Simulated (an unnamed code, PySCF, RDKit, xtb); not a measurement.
# CH4NS: from the formula to a structure, part 2 of 2

Given the formula CH4NS (odd number of electrons) and nothing else, which arrangement of the atoms is the most stable in the gas at 298.15 K, and what are its properties?

xtb, the unnamed code and PySCF; isolated molecules. The steps go on from the part before.

## (11) c637 at CCSD(T)/def2-SVP

input.yaml

```yaml
crystal:
  periodic: [false, false, false]
  atoms:
    - {symbol: C, position_ang: [-0.252579, 0.201269, -1.095777]}
    - {symbol: N, position_ang: [-1.400848, -0.293092, -0.406621]}
    - {symbol: S, position_ang: [1.131956, 0.906584, -0.145478]}
    - {symbol: H, position_ang: [0.195464, -0.596706, -1.714596]}
    - {symbol: H, position_ang: [-1.833503, 0.441062, 0.150090]}
    - {symbol: H, position_ang: [-0.545913, 0.989698, -1.811863]}
    - {symbol: H, position_ang: [-1.143544, -1.035414, 0.240564]}
basis:
  gaussian:
    orbitals: def2-SVP
magnetization:
  spin_polarized: true
  initial_magnetization: 1
correlation:
  method: ccsd_t
  frozen_orbitals: {"N": 1, H: 0, S: 5, C: 1}
scf:
  omitted_lower_state_checks: [cluster_reference]
```

Run with:

```sh
dft run input.yaml --threads 1 --pin off --max-ram 2610MiB --events-out events.jsonl --progress --plain --runs-dir runs
```

Standard output (excerpt; [...] marks lines left out):

```text
Warning: RAYON_NUM_THREADS=1 ignored (pool sized by the plan → 1); use --threads N
Functional definition: HF
  name "HF"
[...]
657 factors; integrals over basis functions are off by at most 7.8e-4 eV
[...]
mean field -13386.55451712 eV, -491.9468047715 hartree, gradient 2.5e-6 eV, S^2 0.759032; 6 other end points of the search recorded, 0 dependent functions left out
7 core orbitals not correlated: weight in the atoms' cores, before any rotation towards them, 1.000 or more for the frozen orbitals, at most 0.000 for the correlated occupied ones
reference -13386.55451712 eV, -491.9468047715 hartree; 10, 9 occupied and 49, 50 virtual orbitals, 657 factors
second order -11.41543802 eV of doubles, -0.00000000 eV of singles
cycle   1  -12.11189966 eV  change   -7.0e-1 eV  update   7.1e-2
[...]
cycle   9  -12.49175573 eV  change    3.9e-6 eV  update   1.8e-5
perturbative correction -0.33944305 eV, -0.0124743019 hartree
Total energy: -13399.38571589 eV, -492.4183426293 hartree
Checks for a lower state left out: cluster_reference
```

Wall time 14 s (1 thread of Intel Xeon at 2.50GHz (Skylake/Cascade Lake), shared host).

## (12) The ranking

Energies in kcal/mol from c435a; G adds the thermal terms to the CCSD(T)/def2-SVP + MP2/def2-TZVPP - MP2/def2-SVP energy. The columns left of the relaxed level are at the tight-binding geometries.

| label | SMILES | spin | GFN2-xTB | HF/STO-3G | r2SCAN-D4/def2-SVP | PBE0-D3(BJ)/def2-SVP | HF/def2-SVP | MP2/def2-SVP | CCSD(T)/def2-SVP + MP2/def2-TZVPP - MP2/def2-SVP | G | share at equilibrium | T1 |
| --- | --- | --- | --- | --- | --- | --- | --- | --- | --- | --- | --- | --- |
| c435a | CN[S] | doublet | 0.0 | 0.0 | 0.0 | 0.0 | 0.0 | 0.0 | 0.0 | 0.0 | 100.0 % | 0.016 |
| c637 | NC[S] | doublet | 7.5 | 1.7 | 6.3 | 5.3 | -0.4 | 3.3 | 3.5 | 4.9 | < 0.1 % | 0.010 |
| c710a | N[CH]S | doublet | 24.0 | 23.0 | 11.7 | 10.1 | 10.4 | 12.4 | 9.9 | 7.9 | < 0.1 % | 0.016 |

Lowest found: c435a, `CN[S]`, a doublet of point group C1. Bond lengths: C1–N2 1.440 Å, N2–S3 1.640 Å, C1–H4 1.103 Å, C1–H5 1.105 Å, C1–H6 1.098 Å, N2–H7 1.017 Å. Angles: C1–N2–S3 125.1°, C1–N2–H7 116.5°, S3–N2–H7 118.1°, N2–C1–H4 110.9°, N2–C1–H5 111.9°, N2–C1–H6 108.5°, H4–C1–H5 108.2°, H4–C1–H6 108.9°, H5–C1–H6 108.4°.

```xyz
7

C     0.2165    0.4181   -1.6072
N     0.2534   -0.7190   -0.7242
S     1.4905   -1.7909   -0.6174
H    -0.1270    1.3196   -1.0730
H    -0.4556    0.2493   -2.4679
H     1.2303    0.5956   -1.9889
H    -0.5936   -0.9102   -0.1955
```

## (13) Density, orbitals and dipole (PBE0/def2-TZVPD)

input.yaml

```yaml
crystal:
  periodic: [false, false, false]
  atoms:
    - symbol: C
      position_ang: [0.216480, 0.418128, -1.607242]
    - symbol: N
      position_ang: [0.253366, -0.719042, -0.724205]
    - symbol: S
      position_ang: [1.490535, -1.790929, -0.617414]
    - symbol: H
      position_ang: [-0.127037, 1.319577, -1.072978]
    - symbol: H
      position_ang: [-0.455601, 0.249261, -2.467897]
    - symbol: H
      position_ang: [1.230327, 0.595629, -1.988851]
    - symbol: H
      position_ang: [-0.593631, -0.910207, -0.195531]
basis:
  gaussian:
    orbitals: def2-TZVPD
magnetization:
  spin_polarized: true
  initial_magnetization: 1
hamiltonian:
  xc: {name: PBE0}
output:
  forces: true
  orbitals: {seedname: orbitals}
```

Run with:

```sh
dft run input.yaml --threads 1 --pin off --max-ram 2610MiB --events-out events.jsonl --progress --plain --runs-dir runs
```

Standard output (excerpt; [...] marks lines left out):

```text
Warning: RAYON_NUM_THREADS=1 ignored (pool sized by the plan → 1); use --threads N
[... 2 set-up lines as earlier in the session ...]
[...]
872 factors; their error is unknown
[...]
mean field -13421.12653486 eV, -493.2173029896 hartree, gradient 2.1e-5 eV, S^2 0.756081; 0 other end points of the search recorded, 0 dependent functions left out
[...]
reference -13421.12657974 eV, -493.2173046390 hartree; 17, 16 occupied and 139, 140 virtual orbitals, 872 factors
Total energy: -13421.12657974 eV, -493.2173046390 hartree
Atom 0 at     0.216480     0.418128    -1.607242 Å, force     0.073839     0.274607    -0.248556 eV/Å
Atom 1 at     0.253366    -0.719042    -0.724205 Å, force     0.020304    -0.317602     0.189091 eV/Å
Atom 2 at     1.490535    -1.790929    -0.617414 Å, force    -0.357568     0.303899    -0.031063 eV/Å
Atom 3 at    -0.127037     1.319577    -1.072978 Å, force     0.084868    -0.247690    -0.105326 eV/Å
Atom 4 at    -0.455601     0.249261    -2.467897 Å, force     0.164443     0.005363     0.240732 eV/Å
Atom 5 at     1.230327     0.595629    -1.988851 Å, force    -0.267672    -0.042920     0.103956 eV/Å
Atom 6 at    -0.593631    -0.910207    -0.195531 Å, force     0.281786     0.024343    -0.148834 eV/Å
Dipole moment:    -0.450647     0.404769    -0.081543 e Å
```

It took 13 s on 1 thread of Intel Xeon at 2.50GHz (Skylake/Cascade Lake), shared host.

## (14) Frequencies after a tight-binding relaxation (GFN2-xTB)

start.xyz

```xyz
7
c435a
C      0.216480     0.418128    -1.607242
N      0.253366    -0.719042    -0.724205
S      1.490535    -1.790929    -0.617414
H     -0.127037     1.319577    -1.072978
H     -0.455601     0.249261    -2.467897
H      1.230327     0.595629    -1.988851
H     -0.593631    -0.910207    -0.195531
```

Run with:

```sh
xtb start.xyz --gfn 2 --ohess tight --uhf 1
```

Standard output (excerpt; [...] marks lines left out):

```text
* xtb version 6.7.1
[...]
          :  # basis functions                  22          :
[...]
          :  # electrons                        19          :
[...]
          :  Hamiltonian                  GFN2-xTB          :
[...]
          :  net charge                          0          :
          :  unpaired electrons                  1          :
[...]
   *** convergence criteria satisfied after 10 iterations ***
[...]
   *** GEOMETRY OPTIMIZATION CONVERGED AFTER 12 ITERATIONS ***
[...]
   *** convergence criteria satisfied after 3 iterations ***
[...]
         ::                     SUMMARY                     ::
         :::::::::::::::::::::::::::::::::::::::::::::::::::::
         :: total energy             -10.302348980807 Eh    ::
         :: gradient norm              0.000073134032 Eh/a0 ::
         :: HOMO-LUMO gap              3.837342880741 eV    ::
         ::.................................................::
         :: SCC energy               -10.394764316189 Eh    ::
         :: -> isotropic ES            0.007745865081 Eh    ::
         :: -> anisotropic ES          0.000784827948 Eh    ::
         :: -> anisotropic XC          0.008046730612 Eh    ::
         :: -> dispersion             -0.002789790129 Eh    ::
         :: repulsion energy           0.092415335382 Eh    ::
         :: add. restraining           0.000000000000 Eh    ::
         :: total charge               0.000000000000 e     ::
         :::::::::::::::::::::::::::::::::::::::::::::::::::::
[...]
        10        1.0000           -0.3358380              -9.1386 (HOMO)
        11                         -0.1948183              -5.3013 (LUMO)
[...]
     #   Z          covCN         q      C6AA      α(0)
     1   6 C        3.736    -0.044    21.455     6.610
     2   7 N        2.682    -0.082    22.839     7.098
     3  16 S        0.970    -0.228   148.805    20.632
     4   1 H        0.924     0.056     2.249     2.345
     5   1 H        0.924     0.055     2.254     2.348
     6   1 H        0.925     0.078     2.003     2.213
     7   1 H        0.861     0.165     1.300     1.786
[...]
          | TOTAL ENERGY              -10.302348980807 Eh   |
          | TOTAL ENTHALPY            -10.244871754210 Eh   |
          | TOTAL FREE ENERGY         -10.277229447426 Eh   |
          | GRADIENT NORM               0.000073115458 Eh/α |
[...]
```

## (15) Electronic excitations (TD-PBE0/def2-SVPD)

input.py

```python
# CN[S]
from pyscf import gto, dft, tdscf

mol = gto.M(
    atom=[
    ('C', (0.216480, 0.418128, -1.607242)),
    ('N', (0.253366, -0.719042, -0.724205)),
    ('S', (1.490535, -1.790929, -0.617414)),
    ('H', (-0.127037, 1.319577, -1.072978)),
    ('H', (-0.455601, 0.249261, -2.467897)),
    ('H', (1.230327, 0.595629, -1.988851)),
    ('H', (-0.593631, -0.910207, -0.195531)),
],
    basis='def2-svpd',
    verbose=3,
    spin=1,
    charge=0,
    max_memory=1860,
)

mf = dft.UKS(mol)
mf.xc = 'pbe0'
mf = mf.density_fit(auxbasis='def2-universal-jkfit')
mf.max_cycle = 100
mf.grids.level = 2
mf.kernel()
if not mf.converged:
    mf = mf.newton().run(mf.mo_coeff, mf.mo_occ)

energy = mf.e_tot
print('E = %.10f Eh' % energy)

td = tdscf.TDA(mf)
td.nstates = 5
td.kernel()
td.analyze()
roots = td.e * 27.211386
osc = td.oscillator_strength()
print('state   eV      nm      f')
for i, (w, f) in enumerate(zip(roots, osc), 1):
    print('%3d %9.4f %8.1f %9.5f' % (i, w, 1239.842 / w, f))
```

Run with:

```sh
OMP_NUM_THREADS=1 python input.py
```

Standard output:

```text
WARN: HOMO -0.19666969347272 >= LUMO -0.19666969347272

converged SCF energy = -492.983823363486  <S^2> = 0.75506808  2S+1 = 2.0050617
E = -492.9838233635 Eh
Excitation energies (eV)
[1.67697723 4.58954972 4.62857045 4.84585787 5.55655007]

** Excitation energies and oscillator strengths **
state   eV      nm      f
  1    1.6770    739.3   0.00001
  2    4.5895    270.1   0.00082
  3    4.6286    267.9   0.11969
  4    4.8459    255.9   0.00026
  5    5.5566    223.1   0.01988
```

The roots found:

| excited state | energy (eV) | strength |
| --- | --- | --- |
| 1 | 1.677 | 0.0000 |
| 2 | 4.590 | 0.0008 |
| 3 | 4.629 | 0.1197 |
| 4 | 4.846 | 0.0003 |
| 5 | 5.557 | 0.0199 |

## (16) The cation at the same geometry (PBE0/def2-TZVPD)

input.yaml

```yaml
crystal:
  periodic: [false, false, false]
  atoms:
    - {symbol: C, position_ang: [0.216480, 0.418128, -1.607242]}
    - {symbol: "N", position_ang: [0.253366, -0.719042, -0.724205]}
    - {symbol: S, position_ang: [1.490535, -1.790929, -0.617414]}
    - {symbol: H, position_ang: [-0.127037, 1.319577, -1.072978]}
    - {symbol: H, position_ang: [-0.455601, 0.249261, -2.467897]}
    - {symbol: H, position_ang: [1.230327, 0.595629, -1.988851]}
    - {symbol: H, position_ang: [-0.593631, -0.910207, -0.195531]}
basis:
  gaussian: {orbitals: def2-TZVPD}
total_charge: 1
hamiltonian: {xc: pbe0}
```

Run with:

```sh
dft run input.yaml --threads 1 --pin off --max-ram 2610MiB --events-out events.jsonl --progress --plain --runs-dir runs
```

Standard output:

```text
Warning: RAYON_NUM_THREADS=1 ignored (pool sized by the plan → 1); use --threads N
[... 2 set-up lines as earlier in the session ...]
  parameter a = 0.25
  parameter kappa = 0.804
  parameter beta = 0.06672455060314922
  exchange = (1 - a)*pbe_x(kappa = kappa, mu = beta*pi^2/3) + a*exact_x
  correlation = pbe_c(beta = beta)
872 factors; their error is unknown
mean field evaluation 1: about -13396.1904 eV, gradient 8.6e1 eV
mean field evaluation 2: about -13349.8436 eV, gradient 1.5e2 eV
mean field evaluation 4: about -13412.1276 eV, gradient 1.6e1 eV
mean field evaluation 8: about -13412.6520 eV, gradient 4.6e-2 eV
mean field evaluation 16: about -13412.6722 eV, gradient 9.0e-5 eV
mean field -13412.67221051 eV, -492.9066123006 hartree, gradient 8.9e-6 eV, S^2 0.000000; 0 other end points of the search recorded, 0 dependent functions left out
reference -13412.67223733 eV, -492.9066132861 hartree; 16, 16 occupied and 140, 140 virtual orbitals, 872 factors
Total energy: -13412.67223733 eV, -492.9066132861 hartree
```

Run time: 6.6 s. Hardware: 1 thread of Intel Xeon at 2.50GHz (Skylake/Cascade Lake), shared host.

Difference from the parent: 8.45 eV. Only this spin of the product was run; a higher spin can lie lower.

## (17) The anion at the same geometry (PBE0/def2-TZVPD)

input.yaml: that of step 16 with these lines changed.

```diff
@@ -4,3 +4,3 @@
     - {symbol: C, position_ang: [0.216480, 0.418128, -1.607242]}
-    - {symbol: "N", position_ang: [0.253366, -0.719042, -0.724205]}
+    - {symbol: N, position_ang: [0.253366, -0.719042, -0.724205]}
     - {symbol: S, position_ang: [1.490535, -1.790929, -0.617414]}
@@ -12,3 +12,4 @@
   gaussian: {orbitals: def2-TZVPD}
-total_charge: 1
+total_charge: -1
 hamiltonian: {xc: pbe0}
+scf: {lower_state_search: "off"}
```

Run with:

```sh
dft run input.yaml --threads 1 --pin off --max-ram 2610MiB --events-out events.jsonl --progress --plain --runs-dir runs
```

Standard output (excerpt; [...] marks lines left out):

```text
Warning: RAYON_NUM_THREADS=1 ignored (pool sized by the plan → 1); use --threads N
[... 2 set-up lines as earlier in the session ...]
[...]
872 factors; their error is unknown
[...]
mean field -13421.60241631 eV, -493.2347913107 hartree, gradient 5.2e-6 eV, S^2 0.000000; 0 other end points of the search recorded, 0 dependent functions left out
reference -13421.60245376 eV, -493.2347926867 hartree; 17, 17 occupied and 139, 139 virtual orbitals, 872 factors
Total energy: -13421.60245376 eV, -493.2347926867 hartree
Checks for a lower state left out: stability, starts, cluster_reference, orbital_swaps, neighbouring_geometries, increment
```

Wall time 4.5 s (1 thread of Intel Xeon at 2.50GHz (Skylake/Cascade Lake), shared host).

Parent less the species with the added electron: 0.48 eV.

## (18) The quartet at the same geometry (PBE0/def2-TZVPD)

input.yaml: that of step 17 with these lines changed.

```diff
@@ -1 +1,4 @@
+basis:
+  gaussian:
+    orbitals: def2-TZVPD
 crystal:
@@ -10,6 +13,6 @@
     - {symbol: H, position_ang: [-0.593631, -0.910207, -0.195531]}
-basis:
-  gaussian: {orbitals: def2-TZVPD}
-total_charge: -1
-hamiltonian: {xc: pbe0}
-scf: {lower_state_search: "off"}
+magnetization:
+  spin_polarized: true
+  initial_magnetization: 3
+hamiltonian:
+  xc: pbe0
```

Run with:

```sh
dft run input.yaml --threads 1 --pin off --max-ram 2610MiB --events-out events.jsonl --progress --plain --runs-dir runs
```

Standard output (excerpt; [...] marks lines left out):

```text
Warning: RAYON_NUM_THREADS=1 ignored (pool sized by the plan → 1); use --threads N
[... 7 set-up lines as earlier in the session ...]
872 factors; their error is unknown
mean field evaluation 1: about -13408.4548 eV, gradient 4.3e1 eV
mean field evaluation 2: about -13383.3725 eV, gradient 8.2e1 eV
mean field evaluation 4: about -13416.5215 eV, gradient 6.6e0 eV
mean field evaluation 8: about -13416.7271 eV, gradient 2.2e-1 eV
mean field evaluation 16: about -13416.7505 eV, gradient 6.5e-4 eV
mean field -13416.75045379 eV, -493.0564849768 hartree, gradient 4.0e-5 eV, S^2 3.756613; 0 other end points of the search recorded, 0 dependent functions left out
reference -13416.75050059 eV, -493.0564866965 hartree; 18, 15 occupied and 138, 141 virtual orbitals, 872 factors
Total energy: -13416.75050059 eV, -493.0564866965 hartree
```

Run time: 13 s. Hardware: 1 thread of Intel Xeon at 2.50GHz (Skylake/Cascade Lake), shared host.

It lies 4.38 eV above the doublet.

## (19) Stability of the SCF solution (PBE0/def2-SVP)

input.py

```python
from pyscf import gto, dft

molecule = gto.Mole()
molecule.atom = '''
C      0.216480     0.418128    -1.607242
N      0.253366    -0.719042    -0.724205
S      1.490535    -1.790929    -0.617414
H     -0.127037     1.319577    -1.072978
H     -0.455601     0.249261    -2.467897
H      1.230327     0.595629    -1.988851
H     -0.593631    -0.910207    -0.195531
'''
molecule.max_memory = 1860
molecule.spin = 1
molecule.verbose = 3
molecule.basis = 'def2-svp'
molecule.build()

mf = dft.UKS(molecule, xc='pbe0')
mf = mf.density_fit(auxbasis='def2-universal-jkfit')
mf.max_cycle = 100
mf.grids.level = 3
mf.kernel()
if not mf.converged:
    mf = mf.newton().run(mf.mo_coeff, mf.mo_occ)

etot = mf.e_tot
print(f'total energy: {etot:.8f} hartree')
mo_i, mo_e, stable_i, stable_e = mf.stability(internal=True, external=True, return_status=True)
print('stable: internal', stable_i, 'external', stable_e)
```

Run with:

```sh
OMP_NUM_THREADS=1 python input.py
```

Standard output:

```text
WARN: HOMO -0.194516542955964 >= LUMO -0.194516542955964

converged SCF energy = -492.969420329589  <S^2> = 0.75338848  2S+1 = 2.0033856
total energy: -492.96942033 hartree
<class 'pyscf.df.df_jk.DFUKS'> wavefunction is stable in the internal stability analysis
<class 'pyscf.df.df_jk.DFUKS'> wavefunction is stable in the real -> complex stability analysis
<class 'pyscf.df.df_jk.DFUKS'> wavefunction has an UHF/UKS -> GHF/GKS instability
stable: internal True external False
```

The stability test raises a flag; for an open shell a flag towards a general spinor solution can be the free rotation of the spin.

## (20) Outcome

This closing draws on all 2 parts.

| quantity | value |
| --- | --- |
| lowest structure found | CN[S], doublet, C1 |
| next finalist | NC[S], doublet, 4.9 kcal/mol higher in G |
| share at equilibrium, among the finalists | 100.0 % |
| funnel | 34 starts, 28 minima at GFN2-xTB, 8 screening runs, 6 relaxed, 3 ranked |
| harmonic wavenumbers, lowest and highest (PBE0-D3(BJ)/def2-SVP) | 48 and 3596 cm⁻¹ |
| rotational constants, same geometry | 1.587, 0.1939, 0.1787 cm⁻¹ |
| dipole moment (PBE0/def2-TZVPD) | 2.94 D |
| HOMO energy (highest over α and β) (PBE0/def2-TZVPD) | -6.07 eV |
| LUMO energy (lowest over α and β) (PBE0/def2-TZVPD) | -2.44 eV |
| lowest excitation (TD-PBE0/def2-SVPD) | 1.68 eV (f = 0.000) |
| strongest of the states computed, same level | 4.63 eV (f = 0.120) |
| vertical ionisation energy (to the singlet cation) | 8.45 eV |
| vertical electron affinity | 0.48 eV |
| vertical quartet less doublet | +4.38 eV |

**Reading.** The lowest structure found is `CN[S]`. The margin of 4.9 kcal/mol over the next finalist is beyond the usual error of the last level; it says nothing of structures that weren't ranked. GFN2-xTB, HF/STO-3G, r2SCAN-D4/def2-SVP, PBE0-D3(BJ)/def2-SVP and MP2/def2-SVP already put its bonding pattern lowest among the structures in one piece; HF/def2-SVP favours the doublet NC[S]. The stability test raises a flag; for an open shell a flag towards a general spinor solution can be the free rotation of the spin. The search is not exhaustive (a finite list of starts, one conformer a finalist), so a lower isomer can't be ruled out. Patterns outside the rules of the enumeration were met only by chance.
